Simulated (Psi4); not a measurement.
**SiH4S (Si(SH)H3) at CAM-B3LYP/6-311+G(d,p) (sweep point 5)**

What is the vertical electron affinity of SiH4S (Si(SH)H3) at CAM-B3LYP/6-311+G** (sweep point 5)? Input form: a Python script.

Program for the calculation: Psi4 1.11.

4 further runs of the same task are left out: 4 set aside as unsound or not needed.

**1. The system as given**

SiH4S: 6 atoms, total charge 0, spin state singlet. SMILES: `[H][Si]([H])([H])S`. Geometry: relaxed at GFN2-xTB.

Bond lengths: Si1–S2 2.147 Å, S2–H3 1.325 Å, Si1–H4 1.452 Å, Si1–H5 1.457 Å, Si1–H6 1.458 Å. Angles: Si1–S2–H3 97.0°, S2–Si1–H4 103.2°, S2–Si1–H5 107.7°, S2–Si1–H6 107.7°, H4–Si1–H5 113.2°, H4–Si1–H6 113.1°, H5–Si1–H6 111.3°.

**2. The energy at CAM-B3LYP/6-311+G(d,p) (sweep point 5)**

Contents of job.py:

```python
import psi4

psi4.set_memory(1600000000)
psi4.set_num_threads(1)
psi4.set_output_file('h4ssi.out', False)

molecule = psi4.geometry("""
0 1
Si     0.201210    -0.014540    -0.544580
S      0.253720     0.019820     1.601470
H     -1.056810     0.059910     1.795240
H      1.606010    -0.020690    -0.909950
H     -0.503230     1.180600    -0.990160
H     -0.500900    -1.225100    -0.952020
symmetry c1
""")

options = {'reference': 'rks', 'puream': True, 'scf_type': 'pk', 'dft_radial_points': 75, 'dft_spherical_points': 302}
psi4.set_options(options)

energy_value = psi4.energy('cam-b3lyp/6-311+G**', molecule=molecule)
print('E =', round(energy_value, 9))
```

Started as:

```console
$ python job.py
```

h4ssi.out:

```text
[...]
  Running in c1 symmetry.
[...]
  Nuclear repulsion =   89.527504102436609
[...]
  Multiplicity = 1
[...]
  Nalpha       = 17
  Nbeta        = 17
[...]
    Number of basis functions: 84
[...]
   @RKS iter   1:  -690.07222044232788   -3.14768e-01   5.80207e-03 ADIIS/DIIS
[...]
   @RKS iter   7:  -690.13023992878243   -6.52217e-08   7.99374e-07 DIIS
[...]
    Orbital Energies [Eh]
    ---------------------
    Doubly Occupied:
       1A    -88.907771     2A    -66.193219     3A     -7.999669
       4A     -5.963657     5A     -5.960264     6A     -5.954959
       7A     -5.371063     8A     -3.731086     9A     -3.728494
      10A     -3.728299    11A     -0.820022    12A     -0.626574
      13A     -0.486604    14A     -0.442165    15A     -0.431057
      16A     -0.384254    17A     -0.318152
[...]
  @RKS Final Energy:  -690.13023992878243
   => Energetics <=
    Nuclear Repulsion Energy =             89.5275041024366089
    One-Electron Energy =               -1131.9753353711978434
    Two-Electron Energy =                 388.8652912139783666
    DFT Exchange-Correlation Energy =     -36.5476998739994698
    Empirical Dispersion Energy =           0.0000000000000000
    VV10 Nonlocal Energy =                  0.0000000000000000
    Total Energy =                       -690.1302399287824301
[...]
 Multipole Moments:
 ------------------------------------------------------------------------------------
     Multipole            Electronic (a.u.)      Nuclear  (a.u.)        Total (a.u.)
 ------------------------------------------------------------------------------------
 L = 1.  Multiply by 2.5417464519 to convert [e a0] to [Debye]
 Dipole X            :          0.8177742           -1.2039031           -0.3861289
 Dipole Y            :          0.0207188           -0.0178975            0.0028213
 Dipole Z            :          2.4549317           -3.0322731           -0.5773414
 Magnitude           :                                                    0.6945694
[...]
```

On the terminal:

```text
E = -690.130239929
```

Run time: 6.3 s. Hardware: 1 thread of Intel Xeon Platinum 8488C (Sapphire Rapids), shared host; peak memory 0.6 GiB.

**3. The doublet anion at the same level**

Contents of h4ssi.py:

```python
import psi4

psi4.set_memory(1600000000)
psi4.set_num_threads(1)
psi4.set_output_file('run.log', False)

m = psi4.geometry("""
-1 2
Si     0.201210    -0.014540    -0.544580
S      0.253720     0.019820     1.601470
H     -1.056810     0.059910     1.795240
H      1.606010    -0.020690    -0.909950
H     -0.503230     1.180600    -0.990160
H     -0.500900    -1.225100    -0.952020
units angstrom
symmetry c1
""")

options = {'basis': '6-311+G**', 'reference': 'uks', 'puream': True, 'scf_type': 'pk', 'dft_radial_points': 75, 'dft_spherical_points': 302, 'maxiter': 150}
psi4.set_options(options)

e_tot = psi4.energy("cam-b3lyp")
print('E =', round(e_tot, 9))
```

Started as:

```console
$ python h4ssi.py
```

run.log:

```text
[...]
  Running in c1 symmetry.
[...]
  Nuclear repulsion =   89.527504102436609
[...]
  Multiplicity = 2
[...]
  Nalpha       = 18
  Nbeta        = 17
[...]
    Number of basis functions: 84
[...]
   @UKS iter   1:  -689.91432771527400   -1.56875e-01   7.31098e-03 DIIS/ADIIS
[...]
   @UKS iter  13:  -690.09682179409606   -6.13207e-07   6.84019e-07 DIIS
[...]
   @S^2 Observed:                7.509502908E-01
[...]
    Orbital Energies [Eh]
    ---------------------
    Alpha Occupied:
       1A    -88.741104     2A    -66.028801     3A     -7.834135
       4A     -5.797765     5A     -5.794387     6A     -5.789527
       7A     -5.205892     8A     -3.565674     9A     -3.563677
      10A     -3.563484    11A     -0.657640    12A     -0.465211
      13A     -0.325402    14A     -0.281605    15A     -0.270845
      16A     -0.225469    17A     -0.158579    18A      0.053891
    Alpha Virtual:
      19A      0.140651    20A      0.162622    21A      0.167047
      22A      0.176654    23A      0.198149    24A      0.205714
      25A      0.221462    26A      0.229864    27A      0.237852
[...]
  @UKS Final Energy:  -690.09682179409606
   => Energetics <=
    Nuclear Repulsion Energy =             89.5275041024366089
    One-Electron Energy =               -1137.5051568261915236
    Two-Electron Energy =                 394.4868546452580063
    DFT Exchange-Correlation Energy =     -36.6060237155989867
    Empirical Dispersion Energy =           0.0000000000000000
    VV10 Nonlocal Energy =                  0.0000000000000000
    Total Energy =                       -690.0968217940959448
[...]
 Multipole Moments:
 ------------------------------------------------------------------------------------
     Multipole            Electronic (a.u.)      Nuclear  (a.u.)        Total (a.u.)
 ------------------------------------------------------------------------------------
 L = 1.  Multiply by 2.5417464519 to convert [e a0] to [Debye]
 Dipole X            :          1.6849215           -1.2039031            0.4810183
 Dipole Y            :          0.0071464           -0.0178975           -0.0107511
 Dipole Z            :          2.9542894           -3.0322731           -0.0779837
 Magnitude           :                                                    0.4874173
[...]
```

The script printed:

```text
E = -690.096821794
```

It took 11 s on 1 thread of Intel Xeon Platinum 8488C (Sapphire Rapids), shared host; peak memory 0.61 GiB.

**4. Outcome**

Level: CAM-B3LYP/6-311+G** (sweep point 5).

```
                                         quantity          value
                      singlet SiH4S: total energy  -690.13024 Eh
                     singlet SiH4S: dipole moment         1.77 D
                       singlet SiH4S: HOMO energy       -8.66 eV
                       singlet SiH4S: LUMO energy        0.35 eV
                     singlet SiH4S: HOMO–LUMO gap        9.01 eV
                      doublet anion: total energy  -690.09682 Eh
doublet anion: HOMO energy (highest over α and β)        1.47 eV
 doublet anion: LUMO energy (lowest over α and β)        3.75 eV
                              doublet anion: ⟨S²⟩          0.751
vertical electron affinity (to the doublet anion)      -0.909 eV
```

In words: The anion lies 0.91 eV (87.7 kJ/mol) above the neutral: the electron isn't bound at this level, and such a value depends on the basis. The HOMO (doublet anion) lies at positive energy, 1.47 eV; only total energies tell whether the electron is bound.
